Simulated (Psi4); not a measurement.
# CCSD(T)/aug-cc-pVDZ (sweep point 7) run of [NH4]+ (ammonium), part 2 of 2

Psi4 1.11. Earlier steps stand in the parts before.

### 3 The distorted shape, same level

Contents of calc.inp:

```
memory 1600 MB

molecule molecule1 {
  1 1
  N      0.777940    -0.172921    -0.188163
  H      1.231260    -0.620791     0.612847
  H     -0.972430     0.216180     0.235210
  H      0.801870    -0.806391    -0.991813
  H      1.273090     0.692199    -0.420743
  symmetry c1
}

set globals {
  basis           aug-cc-pVDZ
  puream          true
  scf_type        pk
  num_frozen_docc 1
}

result, w = energy("ccsd(t)", return_wfn=True)
```

Run with:

```console
$ psi4 calc.inp calc.out -n 1
```

calc.out:

```text
Psi4 1.11 release

   => Loading Basis Set <=

    Name: AUG-CC-PVDZ
    Role: ORBITAL
    Keyword: BASIS

         ---------------------------------------------------------
                                   SCF
                              RHF Reference
                        1 Threads,   1525 MiB Core
         ---------------------------------------------------------

  ==> Geometry <==

    Molecular point group: c1
    Full point group: C1

    Geometry (in Angstrom), charge = 1, multiplicity = 1:

       Center              X                  Y                   Z               Mass
    ------------   -----------------  -----------------  -----------------  -----------------
         N            0.043475733315    -0.009661205768    -0.010514659499    14.003074004430
         H            0.496795733315    -0.457531205768     0.790495340501     1.007825032230
         H           -1.706894266685     0.379439794232     0.412858340501     1.007825032230
         H            0.067405733315    -0.643131205768    -0.814164659499     1.007825032230
         H            0.538625733315     0.855458794232    -0.243094659499     1.007825032230

  Running in c1 symmetry.

  Rotational constants: A =      5.98688  B =      3.27779  C =      3.27769 [cm^-1]
  Rotational constants: A = 179482.14889  B =  98265.60692  C =  98262.77926 [MHz]
  Nuclear repulsion =   14.482080867689922

  Charge       = 1
  Multiplicity = 1
  Electrons    = 10
  Nalpha       = 5
  Nbeta        = 5

  ==> Algorithm <==

  SCF Algorithm Type is PK.
  DIIS enabled.
  MOM disabled.
  Fractional occupation disabled.
  Guess Type is SAD.
  Energy threshold   = 1.00e-08
  Density threshold  = 1.00e-08
  Integral threshold = 1.00e-12

  ==> Primary Basis <==

  Basis Set: AUG-CC-PVDZ
    Blend: AUG-CC-PVDZ
    Number of shells: 29
    Number of basis functions: 59
    Number of Cartesian functions: 61
    Spherical Harmonics?: true
    Max angular momentum: 2

  ==> Integral Setup <==

  Using in-core PK algorithm.
   Calculation information:
      Number of atoms:                   5
      Number of AO shells:              29
      Number of primitives:             53
      Number of atomic orbitals:        61
      Number of basis functions:        59

      Integral cutoff                 1.00e-12
      Number of threads:                 1

  Performing in-core PK
  Using 3134670 doubles for integral storage.
  We computed 94830 shell quartets total.
  Whereas there are 94830 unique shell quartets.

  ==> DiskJK: Disk-Based J/K Matrices <==

    J tasked:                  Yes
    K tasked:                  Yes
    wK tasked:                  No
    Memory [MiB]:             1144
    Schwarz Cutoff:          1E-12

  Minimum eigenvalue in the overlap matrix is 2.3176621583E-03.
  Reciprocal condition number of the overlap matrix is 2.8590669535E-04.
    Using symmetric orthogonalization.

  ==> Pre-Iterations <==

  SCF Guess: Superposition of Atomic Densities via on-the-fly atomic UHF (no occupation information).

   -------------------------
    Irrep   Nso     Nmo
   -------------------------
     A         59      59
   -------------------------
    Total      59      59
   -------------------------

  ==> Iterations <==

                        Total Energy        Delta E     RMS |[F,P]|

   @RHF iter SAD:   -56.08861186130713   -5.60886e+01   0.00000e+00
   @RHF iter   1:   -56.31496818053746   -2.26356e-01   5.73968e-03 ADIIS/DIIS
   @RHF iter   2:   -56.36996161761810   -5.49934e-02   3.60632e-03 ADIIS/DIIS
   @RHF iter   3:   -56.38926567493863   -1.93041e-02   5.79930e-04 ADIIS/DIIS
   @RHF iter   4:   -56.39080373436831   -1.53806e-03   1.47997e-04 ADIIS/DIIS
   @RHF iter   5:   -56.39085920197419   -5.54676e-05   1.90014e-05 DIIS
   @RHF iter   6:   -56.39086129952881   -2.09755e-06   4.03005e-06 DIIS
   @RHF iter   7:   -56.39086138365647   -8.41277e-08   3.68574e-07 DIIS
   @RHF iter   8:   -56.39086138424049   -5.84023e-10   3.70121e-08 DIIS
   @RHF iter   9:   -56.39086138424384   -3.34666e-12   6.08985e-09 DIIS
  Energy and wave function converged.

  ==> Post-Iterations <==

    Orbital Energies [Eh]
    ---------------------

    Doubly Occupied:

       1A    -15.927289     2A     -1.462236     3A     -0.953065
       4A     -0.953045     5A     -0.773640

    Virtual:

       6A     -0.258745     7A     -0.114826     8A     -0.081817
       9A     -0.081816    10A     -0.066707    11A      0.003064
      12A      0.006713    13A      0.006717    14A      0.017704
      15A      0.064164    16A      0.064165    17A      0.083338
      18A      0.083340    19A      0.178574    20A      0.232284
      21A      0.235928    22A      0.235929    23A      0.313543
      24A      0.314094    25A      0.322021    26A      0.322024
      27A      0.394840    28A      0.442070    29A      0.442083
      30A      0.468565    31A      0.468568    32A      0.589527
      33A      0.630799    34A      0.630799    35A      0.698353
      36A      0.955193    37A      0.959569    38A      0.959573
      39A      1.181109    40A      1.485064    41A      1.485065
      42A      1.566047    43A      1.566053    44A      1.637825
      45A      1.700878    46A      1.819123    47A      1.819127
      48A      1.932239    49A      2.061552    50A      2.061565
      51A      2.080652    52A      2.098461    53A      2.098478
      54A      2.354707    55A      2.574413    56A      2.574447
      57A      2.846514    58A      3.189886    59A      3.189906

    Final Occupation by Irrep:
              A
    DOCC [     5 ]
    NA   [     5 ]
    NB   [     5 ]

  @RHF Final Energy:   -56.39086138424384

   => Energetics <=

    Nuclear Repulsion Energy =             14.4820808676899215
    One-Electron Energy =                -101.6073328040547068
    Two-Electron Energy =                  30.7343905521209493
    Total Energy =                        -56.3908613842438413

Computation Completed

Properties will be evaluated at   0.000000,   0.000000,   0.000000 [a0]

Properties computed using the SCF density matrix

 Multipole Moments:

 ------------------------------------------------------------------------------------
     Multipole            Electronic (a.u.)      Nuclear  (a.u.)        Total (a.u.)
 ------------------------------------------------------------------------------------

 L = 1.  Multiply by 2.5417464519 to convert [e a0] to [Debye]
 Dipole X            :         -0.2320759           -0.5664207           -0.7984966
 Dipole Y            :          0.0516151            0.1258704            0.1774855
 Dipole Z            :          0.0561395            0.1369895            0.1931290
 Magnitude           :                                                    0.8404742

 ------------------------------------------------------------------------------------

	total time  =          1 seconds =       0.02 minutes
 MINTS: Wrapper to libmints.

   Calculation information:
      Number of threads:                 1
      Number of atoms:                   5
      Number of AO shells:              29
      Number of SO shells:              29
      Number of primitives:             53
      Number of atomic orbitals:        61
      Number of basis functions:        59

      Number of irreps:                  1
      Integral cutoff                 1.00e-12
      Number of functions per irrep: [  59 ]

 OEINTS: Overlap, kinetic, potential, dipole, and quadrupole integrals
         stored in file 35.

      Computing two-electron integrals...done
      Computed 1530616 non-zero two-electron integrals.
        Stored in file 33.

	Wfn Parameters:
	--------------------
	Wavefunction         = CCSD_T
	Number of irreps     = 1
	Number of MOs        = 59
	Number of active MOs = 58
	AO-Basis             = NONE
	Semicanonical        = false
	Reference            = RHF
	Print Level          = 1

	IRREP	# MOs	# FZDC	# DOCC	# SOCC	# VIRT	# FZVR
	-----	-----	------	------	------	------	------
	 A	   59	    1	    4	    0	    54	    0
	Transforming integrals...
	IWL integrals will be deleted.
	(OO|OO)...
	Presorting SO-basis two-electron integrals.
	Sorting File: SO Ints (nn|nn) nbuckets = 1
	Constructing frozen core operators
	Starting first half-transformation.
	Sorting half-transformed integrals.
	First half integral transformation complete.
	Starting second half-transformation.
	Two-electron integral transformation complete.
	(OO|OV)...
	Starting second half-transformation.
	Two-electron integral transformation complete.
	(OO|VV)...
	Starting second half-transformation.
	Two-electron integral transformation complete.
	(OV|OO)...
	Starting first half-transformation.
	Sorting half-transformed integrals.
	First half integral transformation complete.
	Starting second half-transformation.
	Two-electron integral transformation complete.
	(OV|OV)...
	Starting second half-transformation.
	Two-electron integral transformation complete.
	(OV|VV)...
	Starting second half-transformation.
	Two-electron integral transformation complete.
	(VV|OO)...
	Starting first half-transformation.
	Sorting half-transformed integrals.
	First half integral transformation complete.
	Starting second half-transformation.
	Two-electron integral transformation complete.
	(VV|OV)...
	Starting second half-transformation.
	Two-electron integral transformation complete.
	(VV|VV)...
	Starting second half-transformation.
	Two-electron integral transformation complete.
	Frozen core energy     =    -48.40844800621306

	Size of irrep 0 of <ab|cd> integrals:      8.503 (MW) /     68.024 (MB)
	Total:                                     8.503 (MW) /     68.024 (MB)

	Size of irrep 0 of <ia|bc> integrals:      0.630 (MW) /      5.039 (MB)
	Total:                                     0.630 (MW) /      5.039 (MB)

	Size of irrep 0 of tijab amplitudes:       0.047 (MW) /      0.373 (MB)
	Total:                                     0.047 (MW) /      0.373 (MB)

	Nuclear Rep. energy          =     14.48208086768992
	SCF energy                   =    -56.39086138424384
	One-electron energy          =    -36.64501616596733
	Two-electron energy          =     14.18052192024641
	Reference energy             =    -56.39086138424405

	total time  =          2 seconds =       0.03 minutes
            **************************
            *                        *
            *        CCENERGY        *
            *                        *
            **************************

    Nuclear Rep. energy (wfn)     =   14.482080867689922
    SCF energy          (wfn)     =  -56.390861384243841
    Reference energy    (file100) =  -56.390861384244047

    Input parameters:
    -----------------
    Wave function   =     CCSD_T
    Reference wfn   =     RHF
    Brueckner       =     No
    Memory (Mbytes) =     1600.0
    Maxiter         =     50
    R_Convergence   =     1.0e-07
    E_Convergence   =     1.0e-06
    Restart         =     Yes
    DIIS            =     Yes
    AO Basis        =     NONE
    ABCD            =     NEW
    Cache Level     =     2
    Cache Type      =     LOW
    Print Level     =     1
    Num. of threads =     1
    # Amps to Print =     10
    Print MP2 Amps? =     No
    Analyze T2 Amps =     No
    Print Pair Ener =     No
    Local CC        =     No
    SCS-MP2         =     False
    SCSN-MP2        =     False
    SCS-CCSD        =     False

MP2 correlation energy -0.2130652270013078
                Solving CC Amplitude Equations
                ------------------------------
  Iter             Energy              RMS        T1Diag      D1Diag    New D1Diag    D2Diag
  ----     ---------------------    ---------   ----------  ----------  ----------   --------
     0        -0.213065227001308    0.000e+00    0.000000    0.000000    0.000000    0.171089
     1        -0.222363326824898    5.250e-02    0.010484    0.027081    0.027081    0.193686
     2        -0.230721843967497    2.869e-02    0.013440    0.035839    0.035839    0.221051
     3        -0.233489514653990    1.325e-02    0.018013    0.049145    0.049145    0.236952
     4        -0.233506156328524    4.098e-03    0.019107    0.052488    0.052488    0.241802
     5        -0.233585519360191    1.276e-03    0.019632    0.054085    0.054085    0.243098
     6        -0.233559457475043    2.689e-04    0.019681    0.054235    0.054235    0.243025
     7        -0.233556420562155    5.954e-05    0.019689    0.054259    0.054259    0.243020
     8        -0.233555941792205    2.113e-05    0.019694    0.054271    0.054271    0.243023
     9        -0.233555204724121    5.598e-06    0.019693    0.054270    0.054270    0.243021
    10        -0.233555126835987    1.597e-06    0.019693    0.054270    0.054270    0.243021
    11        -0.233555125116635    4.060e-07    0.019693    0.054270    0.054270    0.243021
    12        -0.233555137544298    1.013e-07    0.019693    0.054270    0.054270    0.243021
    13        -0.233555140036825    2.020e-08    0.019693    0.054270    0.054270    0.243021

    Iterations converged.

    Largest TIA Amplitudes:
              3   0         0.0462166571
              3  29         0.0158297603
              3  33        -0.0137508334
              3   4         0.0105253792
              3  13        -0.0075500518
              3   1        -0.0068966360
              2  46        -0.0056453883
              1  47        -0.0056451239
              0   0         0.0055665233
              3  42        -0.0055411932

    Largest TIjAb Amplitudes:
      3   3   0   0        -0.1813585310
      3   3   0  14         0.0427204921
      3   3  14   0         0.0427204921
      3   3   0   4        -0.0328537148
      3   3   4   0        -0.0328537148
      3   3   0   1         0.0324695578
      3   3   1   0         0.0324695578
      3   3   0  17        -0.0293072668
      3   3  17   0        -0.0293072668
      3   3   0  33        -0.0241328988

    SCF energy       (wfn)                    =  -56.390861384243841
    Reference energy (file100)                =  -56.390861384244047

    Opposite-spin MP2 correlation energy      =   -0.167566925425619
    Same-spin MP2 correlation energy          =   -0.045498301575689
    Singles MP2 correlation energy            =   -0.000000000000000
    MP2 correlation energy                    =   -0.213065227001308
      * MP2 total energy                      =  -56.603926611245356

    Opposite-spin CCSD correlation energy     =   -0.194870779200686
    Same-spin CCSD correlation energy         =   -0.038684360836139
    Singles CCSD correlation energy           =    0.000000000000000
    CCSD correlation energy                   =   -0.233555140036825
      * CCSD total energy                     =  -56.624416524280875

            **************************
            *                        *
            *        CCTRIPLES       *
            *                        *
            **************************

    Wave function   =    CCSD_T
    Reference wfn   =      RHF

    Nuclear Rep. energy (wfn)                =   14.482080867689922
    SCF energy          (wfn)                =  -56.390861384243841
    Reference energy    (file100)            =  -56.390861384244047
    CCSD energy         (file100)            =   -0.233555140036825
    Total CCSD energy   (file100)            =  -56.624416524280875

    Number of ijk index combinations:               20
    Approx. words needed per explicit thread:          629856
    Number of threads for explicit ijk threading:    1

    MKL num_threads set to 1 for explicit threading.

    (T) energy                                =   -0.007228215800506
      * CCSD(T) total energy                  =  -56.631644740081377

    Psi4 run time: 0:00:04.67
```

It took 6.3 s on 1 thread of Intel Xeon at 2.70GHz, shared host; peak memory 0.35 GiB.

### 4 Summary of results

This closing draws on all 2 parts.

At CCSD(T)/aug-cc-pVDZ (sweep point 7), 1 core orbital frozen:

| quantity | value |
| --- | --- |
| first shape: total energy | -56.76199 Eh |
| first shape: HOMO energy (Hartree–Fock orbitals) | -27.18 eV |
| first shape: LUMO energy (Hartree–Fock orbitals) | -4.00 eV |
| first shape: HOMO–LUMO gap (Hartree–Fock orbitals) | 23.18 eV |
| first shape: correlation energy (1 core orbital frozen) | -214.4 mEh |
| first shape: (T) correction | -4.36 mEh |
| first shape: T1 diagnostic | 0.005 |
| distorted shape: total energy | -56.63164 Eh |
| distorted shape: HOMO energy (Hartree–Fock orbitals) | -21.05 eV |
| distorted shape: LUMO energy (Hartree–Fock orbitals) | -7.04 eV |
| distorted shape: HOMO–LUMO gap (Hartree–Fock orbitals) | 14.01 eV |
| distorted shape: correlation energy (1 core orbital frozen) | -240.8 mEh |
| distorted shape: (T) correction | -7.23 mEh |
| distorted shape: T1 diagnostic | 0.020 |
| energy change with the N1–H3 bond stretched from 1.024 to 1.842 Å | 3.547 eV |

With the N1–H3 bond stretched from 1.024 to 1.842 Å the energy rises by 3.55 eV (82 kcal/mol). The first shape isn't relaxed at this level, so the change isn't measured from a minimum. The triples (first shape) make up 2.0 % of the correlation energy. The triples (distorted shape) make up 3.0 % of the correlation energy.
